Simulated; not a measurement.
in.yaml

```yaml
crystal:
  periodic: [false, false, false]
  atoms:
    - {symbol: Al, position_ang: [0.000000, 0.651584, 2.580537]}
    - {symbol: Al, position_ang: [0.000000, -1.242085, 0.821113]}
    - {symbol: Ga, position_ang: [0.000000, 0.219542, -1.325862]}
    - {symbol: H, position_ang: [0.000000, 0.620606, 0.656125]}
basis:
  gaussian: {orbitals: cc-pVTZ}
total_charge: 1
magnetization: {spin_polarized: true, initial_magnetization: 3}
correlation: {method: ccsdt_q, electrons: outside_noble_gas}
```

```sh
$ dft run in.yaml --threads 2 --pin off --events-out ev --progress --plain --max-ram 24576MiB --backend cuda --devices 0, --max-vram 18GiB
```

Output:

```
1545 factors; integrals over basis functions are off by at most 2.0e-7 eV
mean field evaluation 1: about -65506.8662 eV, gradient 1.1e1 eV
mean field evaluation 2: about -65506.8753 eV, gradient 1.1e1 eV
mean field evaluation 4: about -65508.3767 eV, gradient 2.0e0 eV
mean field evaluation 8: about -65508.6262 eV, gradient 4.4e-1 eV
mean field evaluation 16: about -65508.7102 eV, gradient 1.3e-3 eV
mean field evaluation 32: about -65508.7092 eV, gradient 7.8e-2 eV
mean field evaluation 64: about -65508.1923 eV, gradient 3.0e0 eV
mean field evaluation 96: about -65508.6679 eV, gradient 7.8e-2 eV
mean field evaluation 128: about -65506.7897 eV, gradient 5.0e-2 eV
mean field evaluation 160: about -65507.3769 eV, gradient 2.8e-3 eV
...
mean field -65508.71017229 eV, -2407.4006954330 hartree, gradient 9.3e-6 eV, S^2 3.927352; 13 other end points of the search recorded, 0 dependent functions left out
determinant -65508.71017229 eV, -2407.4006954330 hartree, with singles and doubles -65513.68823014 eV, -2407.5836356847 hartree
determinant -65508.66915878 eV, -2407.3991882145 hartree, with singles and doubles -65513.49953069 eV, -2407.5767011079 hartree
determinant -65508.52500520 eV, -2407.3938906682 hartree, with singles and doubles -65513.68874582 eV, -2407.5836546359 hartree
determinant -65507.37688307 eV, -2407.3516979580 hartree, with singles and doubles -65512.17663027 eV, -2407.5280854142 hartree
determinant -65507.33384492 eV, -2407.3501163353 hartree, with singles and doubles -65512.22943652 eV, -2407.5300260081 hartree
determinant -65506.78999254 eV, -2407.3301301290 hartree, with singles and doubles -65512.06995260 eV, -2407.5241650821 hartree
determinant -65506.75404235 eV, -2407.3288089836 hartree, with singles and doubles -65511.71919726 eV, -2407.5112750613 hartree
determinant -65508.71017229 eV, -2407.4006954330 hartree, with singles and doubles -65513.60711000 eV, -2407.5806545746 hartree
determinant -65508.66915878 eV, -2407.3991882145 hartree, with singles and doubles -65513.50898241 eV, -2407.5770484522 hartree
determinant -65508.52500520 eV, -2407.3938906682 hartree, with singles and doubles -65513.59067957 eV, -2407.5800507675 hartree
24 core orbitals not correlated: weight in the atoms' cores, before any rotation towards them, 1.000 or more for the frozen orbitals, at most 0.000 for the correlated occupied ones
reference -65508.71017229 eV, -2407.4006954330 hartree; 6, 3 occupied and 95, 98 virtual orbitals, 1545 factors
second order -3.82837443 eV of doubles, -0.00000000 eV of singles
...
cycle  23  -5.32672128 eV  change    1.0e-5 eV  update   1.5e-5
cycle  24  -5.32672197 eV  change   -6.8e-7 eV  update   9.4e-6
cycle  25  -5.32673235 eV  change   -1.0e-5 eV  update   6.2e-6
cycle  26  -5.32673813 eV  change   -5.8e-6 eV  update   3.9e-6
cycle  27  -5.32674054 eV  change   -2.4e-6 eV  update   2.6e-6
cycle  28  -5.32674227 eV  change   -1.7e-6 eV  update   1.7e-6
cycle  29  -5.32674259 eV  change   -3.1e-7 eV  update   1.1e-6
cycle  30  -5.32674257 eV  change    2.1e-8 eV  update   7.1e-7
cycle  31  -5.32674320 eV  change   -6.3e-7 eV  update   4.6e-7
cycle  32  -5.32674353 eV  change   -3.3e-7 eV  update   3.0e-7
perturbative correction -0.04305589 eV, -0.0015822748 hartree
Total energy: -65514.07997171 eV, -2407.5980319221 hartree
```

The determinant's ⟨S²⟩ is 3.93 against 3.75 for a pure state. The T1 diagnostic is 0.101.

Ran on 2 threads of AMD EPYC 7R13 with a shared H100 80 GB, shared host: 31 s wall, 1 GiB peak host memory.
